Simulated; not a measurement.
in.yaml

```yaml
crystal:
  periodic: [false, false, false]
  atoms:
    - {symbol: Ge, position_ang: [0.000000, -0.037899, 0.030414]}
    - {symbol: H, position_ang: [0.000000, 2.004067, -3.572121]}
    - {symbol: H, position_ang: [0.000000, 0.727221, 1.380276]}
basis:
  gaussian: {orbitals: def2-SVP}
total_charge: 1
magnetization: {spin_polarized: false, initial_magnetization: 2}
correlation: {active_space: {window: {electrons: 3, orbitals: 8}}}
```

```sh
$ dft run in.yaml --threads 1 --pin off --events-out ev --progress --plain --max-ram 2393MiB
```

Task: What does the program do with this input?

Result: Refused. The input was made wrong on purpose (multiplicity of wrong parity), so the run isn't a sound calculation of what was asked.
```
Error: a molecule whose nuclei and cores have a total charge of 34 cannot have a net charge of 1 together with 2 unpaired electrons
```

The calculation behind this (3 atoms in its input) lasted 0.06 s of wall time on one thread of AMD EPYC. The host was shared with other jobs. The program was a development build.
